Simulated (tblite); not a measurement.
Species: C₅H₁₀N (doublet state).
Geometry (GFN2-xTB, Å), atoms numbered from 1 in this order:
```
atom  x, y, z in Å
C1     2.1064    0.0627    0.1034
C2     0.6532   -0.2930    0.4233
C3    -0.2042   -0.6524   -0.8101
C4    -1.6056   -0.2410   -0.3641
C5    -1.3037    0.9246    0.5952
N6    -0.0025    0.7555    1.1121
H7     2.6023   -0.7837   -0.3656
H8     2.6312    0.3276    1.0165
H9     2.1368    0.9139   -0.5724
H10    0.6747   -1.1579    1.1124
H11    0.1195   -0.0490   -1.6605
H12   -0.1293   -1.7042   -1.0782
H13   -2.0841   -1.0549    0.1836
H14   -2.2512    0.0523   -1.1892
H15   -2.0193    1.0200    1.4202
H16   -1.3316    1.8885    0.0617
```

All values are computed: GFN2-xTB (tblite) harmonic vibrations without scaling, gas phase. This tight-binding method is rough: wavenumbers can miss measured ones by several per cent, in bad cases by 10 to 20. One conformer, not necessarily the lowest. Open shells enter through the occupations alone, without spin polarisation, and single modes of such species can be off by tens of per cent.

Harmonic wavenumbers (cm⁻¹): 110.4, 175.0, 197.9, 312.8, 450.6, 573.9, 658.4, 826.7, 857.2, 899.6, 940.1, 962.9, 980.4, 1041.2, 1049.5, 1085.0, 1111.1, 1136.3, 1158.1, 1175.2, 1195.2, 1217.5, 1239.7, 1270.6, 1290.8, 1299.1, 1388.7, 1430.0, 1477.0, 1481.2, 1491.7, 1494.7, 2771.9, 2818.3, 2913.4, 2974.8, 2986.9, 3014.8, 3017.9, 3033.2, 3037.4, 3055.7.

A = 6649, B = 3204, C = 2413 MHz; mass 84.081 u (most abundant isotopes); point group C1, symmetry number 1; spin multiplicity 2.

Zero-point energy?

½Σν̃ = 30801 cm⁻¹ = 88.07 kcal/mol.

Give the ideal-gas entropy at 400 K and 1 bar in the rigid-rotor, harmonic-oscillator model (classical rotation).

Translation 40.69, rotation 27.11, vibration 18.59, spin (R ln 2) 1.38: S = 87.8 cal/(mol K).

And Cp and H(400 K) − H(0)?

Cp = 33.86 cal/(mol K), of which vibrations give 25.91 (their classical limit is 42 R = 83.5); H(400 K) − H(0) = 7.54 kcal/mol without the zero-point energy, 4.36 from vibrations.

Which modes carry the vibrational entropy at 400 K?

110.4 cm⁻¹: 3.84; 175.0 cm⁻¹: 2.94; 197.9 cm⁻¹: 2.70; 312.8 cm⁻¹: 1.85; 450.6 cm⁻¹: 1.23; 573.9 cm⁻¹: 0.87 cal/(mol K); the other 36 give 5.16 together.

How do the functions run with temperature in this model?

| T (K) | S (cal/(mol K)) | Cp (cal/(mol K)) | H − H(0) (kcal/mol) | G − H(0) (kcal/mol) | ln q(vib) |
| --- | --- | --- | --- | --- | --- |
| 150 | 66.2 | 14.9 | 1.65 | -8.27 | 0.87 |
| 250 | 75.1 | 21.1 | 3.43 | -15.35 | 1.97 |
| 298.15 | 79.2 | 25.0 | 4.54 | -19.06 | 2.54 |
| 600 | 104.4 | 48.4 | 15.85 | -46.80 | 6.82 |
| 900 | 126.9 | 62.5 | 32.67 | -81.59 | 11.56 |

q(vib) and H(0) count from the zero-point level.

Blend soft modes into free rotors: weight 1/[1 + (100 cm⁻¹/ν̃)⁴] for the oscillator and the rest for a rotor with moment μB/(μ + B), μ = h/(8π²ν), B = 10⁻⁴⁴ kg m². What vibrational entropy results?

18.23 cal/(mol K) in place of 18.59, which changes −T·S at 400 K by +0.14 kcal/mol.

Hindered rotation and anharmonicity are outside this model. Other conformers, if any are populated, would add a mixing term that is left out. The structure is chiral; the term R ln 2 for an equal mix with its mirror image is left out.

The GFN2-xTB harmonic vibrations run behind this (16 atoms in its input) took 0.57 s (wall time) on one thread of Intel Xeon Platinum 8488C, with a peak memory of 0.18 GiB. The host was shared with other jobs.
